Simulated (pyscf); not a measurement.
Single points on ωB97X-D3(BJ)/def2-SVP structures (PySCF, gas phase).

Problem. For `[BH2][O][GeH3]` + `[FH]` -> `[F][GeH3]` + `[BH2][OH]`, a four-centre exchange (singlet surface; Ge–O, F–H broken, F–Ge, H–O formed), PBE/def2-TZVP gives ΔE‡ = 10.2 kcal/mol and ΔE = -9.6 kcal/mol (zero: the separated reactants). In which direction and how far do r²SCAN/def2-TZVP, B3LYP-D3(BJ)/def2-TZVP, ωB97M-D3(BJ)/def2-TZVP move these?

Solution. r²SCAN: ΔE‡ = 11.2 kcal/mol, ΔE = -9.3 kcal/mol; B3LYP-D3(BJ): ΔE‡ = 13.2 kcal/mol, ΔE = -8.8 kcal/mol; ωB97M-D3(BJ): ΔE‡ = 14.1 kcal/mol, ΔE = -8.9 kcal/mol. PBE's barrier lies under all of them, by 1.0 to 3.8 kcal/mol. Its reaction energy also lies under all of them, by at most 0.8 kcal/mol. On the reactant side the descent ends in a bound adduct, 8.4 kcal/mol under the separated species and 22.9 kcal/mol under the saddle at ωB97X-D3(BJ)/def2-TZVP. On the product side the descent ends in a complex, 5.3 kcal/mol under the separated species and 27.7 kcal/mol under the saddle at ωB97X-D3(BJ)/def2-TZVP. This is the saddle that the search found; another between the same sides may lie lower. Elements up to Kr have no core potential and no relativistic terms here.
